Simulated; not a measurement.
Compare A (`C=C1C=C1OC`) with its isomer B (`C#CCC(C)=O`).

Computed with an electronic-structure code on PBE0-D4/def2-TZVP structures; ΔE is electronic, products minus reactants. CBS: MP2 limit from def2 TZ/QZ plus the TZ coupled-cluster correction, frozen cores. Functionals use def2-TZVPP. B3LYP here is the variant with VWN-RPA as its local correlation; programs differ in this. One conformer a species, not always the lowest.

(1) Which isomer does CCSD(T)/CBS put lower? Give the gap. (Estimate.)

(2) Give E(B) − E(A) in kcal/mol with PBE-D4, PBE0-D4, B3LYP, MP2/def2-TZVPP, r2SCAN-D4, B2PLYP, CCSD/def2-TZVPP. (Estimate.)

Largest T1 diagnostic: 0.014.

Results:

(1) The program gave: B, by 44.3 kcal/mol.

(2) The program gave: PBE-D4 -35.5, PBE0-D4 -35.9, B3LYP -40.1, MP2/def2-TZVPP -45.0, r2SCAN-D4 -37.7, B2PLYP -43.0, CCSD/def2-TZVPP -45.0. None reverses the order clearly.

Wall-clock times of runs on species here: CCSD(T)/def2-TZVPP single point (2 runs), 57 s to 3.8 min each. They ran on 4 threads of Arm Neoverse V1 or Intel Xeon 6975P-C. Shared hosts; development build.
